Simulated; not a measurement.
Gas-phase electronic energies from the program, PBE0-D4/def2-TZVP geometries. CCSD(T)/CBS is the MP2 limit (def2-TZVPP, def2-QZVPP) plus CCSD(T) − MP2 in def2-TZVPP, frozen cores. This one scheme is used for every species, atoms too. For atomizations the MP2-based limit and the directly extrapolated one differ by several kJ/mol either way, and by 10 to 25 for some Ge, Se and Sn compounds, so smaller differences from it don't rank the levels. DFT in def2-TZVPP. No spin–orbit coupling; open shells (•) take unrestricted orbitals. Spin–orbit coupling would lower the free atoms: a little for C, O, S. One conformer a species, not always the lowest.

Reaction (atomization): `COC(O)(O)S` → 2 C• + 6 H• + 3 O• + S•

CCSD(T)/CBS gives +4498.9 kJ/mol.

(1) Another level gave +4404.5 kJ/mol. Which?
A. PBE0/def2-TZVPP
B. r2SCAN-D4/def2-TZVPP
C. CCSD/def2-TZVPP
D. revPBE/def2-TZVPP

Largest T1 diagnostic among the species: 0.012.

## Answers

(1) D. revPBE 4404.5, PBE0 4475.9, r2SCAN-D4 4510.1, CCSD/def2-TZVPP 4272.3 kJ/mol.

Leaving LDA and LC-ωPBE aside and taking each functional with its dispersion term where it has one, the values, not all of them listed here, spread over 364.5 kJ/mol, from BHLYP-D4 to PBE-D4. LDA lies +726.8 kJ/mol from PBE without D4, its usual overbinding. From BLYP to BHLYP (50 % exact exchange), in def2-TZVPP and without D4, ΔE moves by −197.2 kJ/mol: exact exchange takes away binding that semilocal exchange gives to molecules. At CCSD(T), def2-SVP lies −274.9 kJ/mol from the extrapolated value and def2-TZVPP −137.4 kJ/mol: correlation converges slowly with the basis, and small sets miss more of it in the bonded molecule than in its fragments.

Wall-clock times of runs on species here (12 atoms): PBE-D4/def2-TZVPP single point, 3.3 s; r2SCAN-D4/def2-TZVPP single point, 7.5 s; CCSD(T)/def2-SVP single point, 9 s; BHLYP-D4/def2-TZVPP single point, 9 s; PBE0-D4/def2-TZVP relaxation, 46 s; PBE0-D4/def2-TZVP vibrational analysis, 5.1 min. They ran on 4 threads of Intel Xeon at 2.8 GHz. The hosts were shared, so the times are rough. The program was a development build.
